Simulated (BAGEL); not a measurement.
# C5H12O (3-methyl-1-butanol) at HF/6-31G(d) (density fitting with cc-pvqz-jkfit, spherical functions)

What is the energy change on altering one bond length of C5H12O (3-methyl-1-butanol) at HF/6-31G* (density fitting with cc-pvqz-jkfit, spherical functions)? 

Program for the calculation: BAGEL 1.2.2.

3 further runs of the same task are left out: 3 that didn't finish. Runs told in other sessions of the task aren't counted.

## (1) The structure to begin with

C5H12O has 18 atoms, charge 0, and is taken as a singlet. SMILES: `CC(C)CCO`. The shape is that of a PBE0-D4/def2-TZVP optimisation. This is one conformer, not always the lowest.

Some bond lengths: C1–C2 1.521 Å, C2–C3 1.522 Å, C2–C4 1.526 Å, C4–C5 1.517 Å, C5–O6 1.414 Å, C1–H7 1.093 Å, C1–H8 1.095 Å, C1–H9 1.093 Å, C2–H10 1.096 Å, C3–H11 1.092 Å, C3–H12 1.095 Å, C3–H13 1.093 Å, C4–H14 1.098 Å, C4–H15 1.099 Å, C5–H16 1.099 Å, C5–H17 1.092 Å. Some angles: C1–C2–C3 110.7°, C1–C2–C4 110.2°, C3–C2–C4 112.1°, C2–C4–C5 115.2°, C4–C5–O6 113.3°, C1–C2–H10 108.3°, C3–C2–H10 107.9°, C4–C2–H10 107.5°, C2–C1–H7 111.3°, C2–C1–H8 110.8°.

## (2) The energy at HF/6-31G(d) (density fitting with cc-pvqz-jkfit, spherical functions)

File calc.json:

```json
{ "bagel": [

{
  "title": "molecule",
  "basis": "6-31gs.json",
  "df_basis": "cc-pvqz-jkfit",
  "angstrom": true,
  "geometry": [
    { "atom": "C", "xyz": [       0.665220,      -0.849030,       1.713110 ] },
    { "atom": "C", "xyz": [      -0.159960,      -0.211150,       0.605360 ] },
    { "atom": "C", "xyz": [      -1.164260,      -1.205570,       0.041340 ] },
    { "atom": "C", "xyz": [       0.757040,       0.354030,      -0.476100 ] },
    { "atom": "C", "xyz": [       0.059340,       1.144540,      -1.566740 ] },
    { "atom": "O", "xyz": [      -0.688330,       2.238480,      -1.073170 ] },
    { "atom": "H", "xyz": [       0.027370,      -1.221630,       2.518620 ] },
    { "atom": "H", "xyz": [       1.243040,      -1.696480,       1.329490 ] },
    { "atom": "H", "xyz": [       1.371520,      -0.135960,       2.147090 ] },
    { "atom": "H", "xyz": [      -0.720750,       0.628070,       1.032860 ] },
    { "atom": "H", "xyz": [      -1.830010,      -0.744920,      -0.691010 ] },
    { "atom": "H", "xyz": [      -0.651870,      -2.042320,      -0.445600 ] },
    { "atom": "H", "xyz": [      -1.789310,      -1.618890,       0.836790 ] },
    { "atom": "H", "xyz": [       1.315110,      -0.465990,      -0.947290 ] },
    { "atom": "H", "xyz": [       1.511280,       0.998100,      -0.003580 ] },
    { "atom": "H", "xyz": [       0.799640,       1.480310,      -2.306060 ] },
    { "atom": "H", "xyz": [      -0.658860,       0.517500,      -2.099790 ] },
    { "atom": "H", "xyz": [      -0.086200,       2.830890,      -0.615330 ] }
  ]
},

{
  "title": "hf"
},

{
  "title": "print",
  "file": "orbitals.molden",
  "orbitals": true
}

]}
```

The basis set 6-31G* is read from a file made from the Basis Set Exchange's data (not shown).

The run is started by

```console
BAGEL_NUM_THREADS=1 BAGEL calc.json > calc.out
```

Standard output:

```text
* using 1 threads per process

  ===============================================================
  ===============================================================

  *** Geometry ***

  { "atom" : "C", "xyz" : [      1.257084,     -1.604434,      3.237309 ] },
  { "atom" : "C", "xyz" : [     -0.302281,     -0.399016,      1.143965 ] },
  { "atom" : "C", "xyz" : [     -2.200133,     -2.278197,      0.078121 ] },
  { "atom" : "C", "xyz" : [      1.430598,      0.669020,     -0.899699 ] },
  { "atom" : "C", "xyz" : [      0.112136,      2.162867,     -2.960710 ] },
  { "atom" : "O", "xyz" : [     -1.300755,      4.230114,     -2.027997 ] },
  { "atom" : "H", "xyz" : [      0.051722,     -2.308546,      4.759502 ] },
  { "atom" : "H", "xyz" : [      2.349005,     -3.205883,      2.512372 ] },
  { "atom" : "H", "xyz" : [      2.591797,     -0.256927,      4.057412 ] },
  { "atom" : "H", "xyz" : [     -1.362020,      1.186880,      1.951823 ] },
  { "atom" : "H", "xyz" : [     -3.458218,     -1.407695,     -1.305820 ] },
  { "atom" : "H", "xyz" : [     -1.231856,     -3.859425,     -0.842062 ] },
  { "atom" : "H", "xyz" : [     -3.381306,     -3.059259,      1.581304 ] },
  { "atom" : "H", "xyz" : [      2.485198,     -0.880593,     -1.790119 ] },
  { "atom" : "H", "xyz" : [      2.855905,      1.886136,     -0.006765 ] },
  { "atom" : "H", "xyz" : [      1.511101,      2.797380,     -4.357822 ] },
  { "atom" : "H", "xyz" : [     -1.245065,      0.977933,     -3.968028 ] },
  { "atom" : "H", "xyz" : [     -0.162894,      5.349607,     -1.162805 ] },

  Number of auxiliary basis functions:     1248

  Since a DF basis is specified, we compute 2- and 3-index integrals:
    o Being stored without compression. Storage requirement is 0.116 GB

  Number of basis functions:      108
  Number of electrons      :       50

    * METHOD: MOLECULE                             2.63

  *** RHF ***

  === Nuclear Repulsion ===
   259.4406908512

      * DIIS with orbital gradients will be used.

  === RHF iteration (6-31gs.json) ===
      0       -270.93910880          0.01600468           0.46
      1       -271.12616172          0.00746014           0.44
      2       -271.17270831          0.00184753           0.44
      3       -271.17574114          0.00035702           0.44
      4       -271.17586007          0.00006566           0.45
      5       -271.17586561          0.00001672           0.44
      6       -271.17586600          0.00000707           0.45
      7       -271.17586606          0.00000137           0.44
      8       -271.17586607          0.00000038           0.44
      9       -271.17586607          0.00000014           0.47
     10       -271.17586607          0.00000004           0.43
     11       -271.17586607          0.00000001           0.44
     12       -271.17586607          0.00000000           0.44
    * SCF iteration converged.

    * Permanent dipole moment:
           (   -0.653566,     0.072691,    -0.126153) a.u.

    * METHOD: HF                                   6.61

    * METHOD: PRINT                                0.03

  ===============================================================
```

Wall time 9.6 s (1 thread of Arm Neoverse V1, shared host); peak memory 0.37 GiB.

## (3) The distorted shape, same level

File calc.json:

```json
{ "bagel": [

{
  "title": "molecule",
  "basis": "6-31gs.json",
  "df_basis": "cc-pvqz-jkfit",
  "angstrom": true,
  "geometry": [
    { "atom": "C", "xyz": [       0.977725,      -0.642383,       1.315410 ] },
    { "atom": "C", "xyz": [       0.152545,      -0.004503,       0.207660 ] },
    { "atom": "C", "xyz": [      -0.851755,      -0.998923,      -0.356360 ] },
    { "atom": "C", "xyz": [       1.069545,       0.560677,      -0.873800 ] },
    { "atom": "C", "xyz": [       0.371845,       1.351187,      -1.964440 ] },
    { "atom": "O", "xyz": [      -0.375825,       2.445127,      -1.470870 ] },
    { "atom": "H", "xyz": [       0.339875,      -1.014983,       2.120920 ] },
    { "atom": "H", "xyz": [       1.555545,      -1.489833,       0.931790 ] },
    { "atom": "H", "xyz": [       1.684025,       0.070687,       1.749390 ] },
    { "atom": "H", "xyz": [      -0.408245,       0.834717,       0.635160 ] },
    { "atom": "H", "xyz": [      -1.517505,      -0.538273,      -1.088710 ] },
    { "atom": "H", "xyz": [      -0.339365,      -1.835673,      -0.843300 ] },
    { "atom": "H", "xyz": [      -1.789310,      -1.618890,       0.836790 ] },
    { "atom": "H", "xyz": [       1.627615,      -0.259343,      -1.344990 ] },
    { "atom": "H", "xyz": [       1.823785,       1.204747,      -0.401280 ] },
    { "atom": "H", "xyz": [       1.112145,       1.686957,      -2.703760 ] },
    { "atom": "H", "xyz": [      -0.346355,       0.724147,      -2.497490 ] },
    { "atom": "H", "xyz": [       0.226305,       3.037537,      -1.013030 ] }
  ]
},

{
  "title": "hf"
},

{
  "title": "print",
  "file": "orbitals.molden",
  "orbitals": true
}

]}
```

The basis set 6-31G* is read from a file made from the Basis Set Exchange's data (not shown).

The run is started by

```console
BAGEL_NUM_THREADS=1 BAGEL calc.json > calc.out
```

Standard output:

```text
* using 1 threads per process

  ===============================================================
  ===============================================================

  *** Geometry ***

  { "atom" : "C", "xyz" : [      1.847632,     -1.213928,      2.485765 ] },
  { "atom" : "C", "xyz" : [      0.288268,     -0.008509,      0.392421 ] },
  { "atom" : "C", "xyz" : [     -1.609584,     -1.887691,     -0.673423 ] },
  { "atom" : "C", "xyz" : [      2.021147,      1.059526,     -1.651243 ] },
  { "atom" : "C", "xyz" : [      0.702685,      2.553373,     -3.712254 ] },
  { "atom" : "O", "xyz" : [     -0.710206,      4.620620,     -2.779541 ] },
  { "atom" : "H", "xyz" : [      0.642271,     -1.918040,      4.007958 ] },
  { "atom" : "H", "xyz" : [      2.939554,     -2.815376,      1.760828 ] },
  { "atom" : "H", "xyz" : [      3.182346,      0.133579,      3.305868 ] },
  { "atom" : "H", "xyz" : [     -0.771471,      1.577387,      1.200278 ] },
  { "atom" : "H", "xyz" : [     -2.867669,     -1.017189,     -2.057364 ] },
  { "atom" : "H", "xyz" : [     -0.641307,     -3.468919,     -1.593606 ] },
  { "atom" : "H", "xyz" : [     -3.381306,     -3.059259,      1.581304 ] },
  { "atom" : "H", "xyz" : [      3.075747,     -0.490087,     -2.541663 ] },
  { "atom" : "H", "xyz" : [      3.446454,      2.276642,     -0.758309 ] },
  { "atom" : "H", "xyz" : [      2.101649,      3.187887,     -5.109366 ] },
  { "atom" : "H", "xyz" : [     -0.654516,      1.368440,     -4.719572 ] },
  { "atom" : "H", "xyz" : [      0.427654,      5.740113,     -1.914349 ] },

  Number of auxiliary basis functions:     1248

  Since a DF basis is specified, we compute 2- and 3-index integrals:
    o Being stored without compression. Storage requirement is 0.116 GB

  Number of basis functions:      108
  Number of electrons      :       50

    * METHOD: MOLECULE                             2.68

  *** RHF ***

  === Nuclear Repulsion ===
   257.5981483905

      * DIIS with orbital gradients will be used.

  === RHF iteration (6-31gs.json) ===
      0       -270.85181283          0.01599218           0.46
      1       -271.03918958          0.00765764           0.46
      2       -271.08879597          0.00184675           0.45
      3       -271.09200443          0.00032916           0.44
      4       -271.09211422          0.00007842           0.47
      5       -271.09212367          0.00002171           0.45
      6       -271.09212450          0.00000994           0.46
      7       -271.09212464          0.00000179           0.44
      8       -271.09212465          0.00000043           0.44
      9       -271.09212465          0.00000017           0.46
     10       -271.09212465          0.00000005           0.49
     11       -271.09212465          0.00000002           0.46
     12       -271.09212465          0.00000001           0.45
    * SCF iteration converged.

    * Permanent dipole moment:
           (   -0.894388,    -0.107204,     0.104038) a.u.

    * METHOD: HF                                   6.82

    * METHOD: PRINT                                0.03

  ===============================================================
```

Wall time 9.9 s (1 thread of Arm Neoverse V1, shared host); peak memory 0.37 GiB.

## (4) Outcome

Level: HF/6-31G* (density fitting with cc-pvqz-jkfit, spherical functions).

```
                                                          quantity          value
                                         first shape: total energy  -271.17587 Eh
                                        first shape: dipole moment         1.70 D
                                          first shape: HOMO energy      -11.59 eV
                                          first shape: LUMO energy        5.81 eV
                                        first shape: HOMO–LUMO gap       17.40 eV
                                     distorted shape: total energy  -271.09212 Eh
                                    distorted shape: dipole moment         2.30 D
                                      distorted shape: HOMO energy      -10.97 eV
                                      distorted shape: LUMO energy        4.34 eV
                                    distorted shape: HOMO–LUMO gap       15.31 eV
energy change with the C3–H13 bond stretched from 1.093 to 1.639 Å       2.279 eV
```

What this shows: With the C3–H13 bond stretched from 1.093 to 1.639 Å the energy rises by 2.28 eV (53 kcal/mol). The first shape isn't relaxed at this level, so the change isn't measured from a minimum.
